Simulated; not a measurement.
**What a trial cell of Hf2Te relaxes into**

The calculation used an electronic-structure code, DFT PBE, scalar-relativistic, plane waves, PAW. Cutoff 420 eV, Γ-centred k mesh, Gaussian smearing, no spin polarisation in the final step.

The start puts Hf2Te on the MoSi2 (C11b) structure type (I4/mmm, No. 139), with Te in place of Mo, Hf in place of Si, at a guessed volume.

```
Hf Te
1.0
    -1.93153    1.93153    4.73828
     1.93153   -1.93153    4.73828
     1.93153    1.93153   -4.73828
Hf Te
2 1
Direct
  0.66500 0.66500 0.00000
  0.33500 0.33500 0.00000
  0.00000 0.00000 0.00000
```

Cell and atoms relax at zero pressure; the relaxation can't lower the symmetry of the start. After a coarse first stage the cell is made exact in the group found at 0.06 Å.

Formation energies are uncorrected and refer to the elements' standard structures at the same level.

(1) Which crystal results?

(2) What are its volume, energy, density and gap?

Results:

(1) It keeps I4/mmm (No. 139). The result has the MoSi2 (C11b) structure. Conventional cell: a = 3.709 Å, c = 9.656 Å. Hf has 5 Te at 3.07–3.23 Å, 5 Hf at 3.09–3.20 Å and 4 Hf at 3.71 Å; Te is coordinated by 10 Hf at 3.07–3.23 Å and 4 Te at 3.71 Å.

Space group I4/mmm (No. 139). a = 3.709 Å, b = 3.709 Å, c = 9.656 Å, α = 90.00°, β = 90.00°, γ = 90.00°
| atom | site | symmetry | x | y | z |
| --- | --- | --- | --- | --- | --- |
| Hf | 4e | 4mm | 0.5000 | 0.5000 | 0.1657 |
| Te | 2a | 4/mmm | 0.0000 | 0.0000 | 0.0000 |

(2) The volume per atom is 22.14 Å³, the density is 12.12 g/cm³ and the energy over the elements is -0.29 eV/atom. The gap on the 18×18×18 mesh is 0 eV (a metal).

The final run used a 18×18×18 mesh on its 3-atom cell and 0.10 eV smearing. For metals, differences of a few meV/atom aren't resolved. Spin–orbit coupling is left out. A structure relaxed within its symmetry needn't be a true minimum.

Timing: 5 timed runs behind this (inputs of 2 to 3 atoms) took 8.5 s to 8.4 min of wall time each (median 16 s), on one thread (processor not recorded). For example: PBE single point, 8.5 s; PBE cell relaxation (2 runs), 49 s to 8.4 min each. Launch command of the longest: `dft run input.yaml --threads 1 --pin off --max-ram 2560MiB --backend cpu --events-out ev --progress --plain --runs-dir out`. This isn't a like-for-like benchmark. The program was a development build.
